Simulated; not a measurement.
PBE against PBE0 for [hydrogen isocyanide]+. Each level is taken at its own relaxed geometries (where no basis is named, def2-TZVP; DFT functionals carry a dispersion term only where D3 is named; B3LYP without a tag has the VWN-RPA local term).

The structure compared is the lowest at PBE0 among those that both levels reach and that pass the checks made (modes over 15 cm⁻¹, clear bonding, no singlet with degenerate open orbitals and, where defined, T1 under 0.022 for singlets or 0.03 for open shells and <S²> within 0.1 of the pure value). Its geometry at PBE0:

```xyz
3

C      1.0729     0.2099    -0.0126
N     -0.0360    -0.0070     0.0004
H     -1.0370    -0.2027     0.0122
```
Charge +1, spin multiplicity 2.

```
quantity                                              B3LYP/6-31G*    PBE  r2SCAN  B3LYP (VWN5)   PBE0  PBE − PBE0
----------------------------------------------------  ------------  -----  ------  ------------  -----  ----------
quartet above doublet (kcal/mol)                                 -  119.7   113.1         118.7  116.7        +2.9
mean N–C bond of the doublet (Å)                             1.141  1.141   1.134         1.131  1.130      +0.011
mean N–H bond of the doublet (Å)                             1.023  1.029   1.020         1.021  1.020      +0.009
highest mode of the doublet (cm⁻¹)                            3595   3474    3557          3540   3578        -104
harmonic zero-point energy of the doublet (kcal/mol)         10.18   9.78   10.06         10.15  10.28       -0.50
```

A dash: that level gave no like point that passes the checks.

Energy differences are electronic, without zero-point terms. Open shells are unrestricted. Only some starts were tried; other isomers or loose complexes may lie lower. Modes are matched by rank, not by symmetry. The multiplicity alone is fixed; the levels may sit in different spatial states. CCSD(T) was run as well and its T1 diagnostic is 0.056 or more at all its ends: a warning sign that the checks above can't see in DFT.

PBE0 is itself an approximate functional, so these are differences between two approximations. Differences are taken before rounding.
Like structures have the same bonds, angles within 12° and torsions within 30°; open shells and d-metal species must also agree within 0.045 Å and 12 % in the top mode, and such a diatomic may not be both longer by over 0.015 Å and stiffer by over 3 % at one level, to screen out the grossest mismatches of electronic state.
Bonds are judged by distance (1.2 times the sum of covalent radii, 1.32 for bridging hydrogen, 1.5 where pieces are held stiffly; atoms across a flat four-ring of two O, N, S or halogen bridges, and doubly bridged s-block atoms, are not joined).
